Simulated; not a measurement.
## How the surface energy of the (10-10) face of hcp Os moves with the method

No measured value is used here.

| level (code) | value (J/m²) |
|---|---|
| LDA | 4.04 |
| PBE | 3.47 |
| PBEsol | 3.91 |
| r²SCAN | 3.74 |

Density-functional levels without +SOC have no spin–orbit coupling. Computed faces are unreconstructed. Each level is taken at its own relaxed cell. The program's density-functional and Hartree–Fock values are scalar-relativistic unless marked +SOC, with PAW data made under PBE.

The program is a quantum-chemistry and plane-wave code.
